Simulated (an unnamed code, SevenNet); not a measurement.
Elastic constant C44 (GPa) of 27 elemental metals, computed with the machine-learned potential SevenNet-l3i5 (trained on PBE and PBE+U data) and with r²SCAN in the unnamed code (plane waves, PAW). The set holds measured phases with no doubt noted on the run or the magnetic state but for the caveats below. 4 more of the class have both values but aren't in it, for one of these reasons: built or high-temperature cells, doubts on the run or the magnetic state, unlike cells, values of zero, layered or molecular crystals. Solids without a value at one level (not run, failed, or a magnetic order lost), or held back for tests, aren't counted.

All rows, in order of the shift (worked out from unrounded values):

```json
[
 {"solid": "bcc Ba", "SevenNet-l3i5": "28.6", "r²SCAN": "9.36", "shift (%)": "-67"},
 {"solid": "hcp Sc", "SevenNet-l3i5": "37.9", "r²SCAN": "23.6", "shift (%)": "-38"},
 {"solid": "fcc Pd", "SevenNet-l3i5": "80.6", "r²SCAN": "60.1", "shift (%)": "-25"},
 {"solid": "fcc Pt", "SevenNet-l3i5": "77.4", "r²SCAN": "58.7", "shift (%)": "-24"},
 {"solid": "fcc Sr", "SevenNet-l3i5": "11.2", "r²SCAN": "8.93", "shift (%)": "-20"},
 {"solid": "fcc Rh", "SevenNet-l3i5": "147", "r²SCAN": "197", "shift (%)": "+34"},
 {"solid": "hcp Zr", "SevenNet-l3i5": "25.5", "r²SCAN": "34.4", "shift (%)": "+35"},
 {"solid": "fcc Cu", "SevenNet-l3i5": "63.0", "r²SCAN": "93.7", "shift (%)": "+49"},
 {"solid": "hcp Y", "SevenNet-l3i5": "15.2", "r²SCAN": "23.3", "shift (%)": "+54"},
 {"solid": "fcc Ag", "SevenNet-l3i5": "29.5", "r²SCAN": "45.7", "shift (%)": "+55"},
 {"solid": "fcc Ca", "SevenNet-l3i5": "10.8", "r²SCAN": "17.4", "shift (%)": "+60"},
 {"solid": "fcc Ir", "SevenNet-l3i5": "162", "r²SCAN": "277", "shift (%)": "+71"},
 {"solid": "hcp Mg", "SevenNet-l3i5": "11.2", "r²SCAN": "22.2", "shift (%)": "+98"},
 {"solid": "body-centred tetragonal In", "SevenNet-l3i5": "1.93", "r²SCAN": "3.92", "shift (%)": "+103"},
 {"solid": "hcp Ti", "SevenNet-l3i5": "24.0", "r²SCAN": "51.7", "shift (%)": "+115"},
 {"solid": "hcp Ru", "SevenNet-l3i5": "89.8", "r²SCAN": "200", "shift (%)": "+123"},
 {"solid": "double-hcp La", "SevenNet-l3i5": "5.43", "r²SCAN": "12.3", "shift (%)": "+126"},
 {"solid": "fcc Al", "SevenNet-l3i5": "15.6", "r²SCAN": "40.4", "shift (%)": "+159"},
 {"solid": "hcp Os", "SevenNet-l3i5": "105", "r²SCAN": "276", "shift (%)": "+162"},
 {"solid": "hcp Be", "SevenNet-l3i5": "66.7", "r²SCAN": "178", "shift (%)": "+166"},
 {"solid": "hcp Tc", "SevenNet-l3i5": "52.5", "r²SCAN": "140", "shift (%)": "+167"},
 {"solid": "fcc Pb", "SevenNet-l3i5": "6.13", "r²SCAN": "17.1", "shift (%)": "+178"},
 {"solid": "hcp Re", "SevenNet-l3i5": "52.0", "r²SCAN": "164", "shift (%)": "+214"},
 {"solid": "fcc Au", "SevenNet-l3i5": "8.58", "r²SCAN": "31.7", "shift (%)": "+269"},
 {"solid": "hcp Zn", "SevenNet-l3i5": "10.5", "r²SCAN": "43.6", "shift (%)": "+313"},
 {"solid": "hcp Cd", "SevenNet-l3i5": "1.94", "r²SCAN": "16.6", "shift (%)": "+756"},
 {"solid": "hcp Tl", "SevenNet-l3i5": "0.73", "r²SCAN": "7.18", "shift (%)": "+883"}
]
```

The shift from SevenNet-l3i5 to r²SCAN has a median of +103 %, and eight in ten lie between -25 % and +287 %; r²SCAN is the larger in 22 of 27. Each level is at its own cell, so the shift holds the change of volume too.

The unnamed code's runs of these crystals have no spin polarisation. A magnetic state wasn't tried for fcc Pd, hcp Sc, fcc Pt, hcp Ti, hcp Y, fcc Rh with meta-GGA or hybrid levels, which favour moments.

Spin–orbit coupling is left out, also for the solids with elements from indium on (body-centred tetragonal In, fcc Pt, hcp Os, bcc Ba, double-hcp La, hcp Tl, fcc Ir, hcp Re, fcc Pb, fcc Au); its size isn't shown.

Each level is taken at its own relaxed cell. The unnamed code's density-functional and Hartree–Fock values are scalar-relativistic unless marked +SOC, with PAW data made under PBE.

The unnamed code is a quantum-chemistry and plane-wave program.
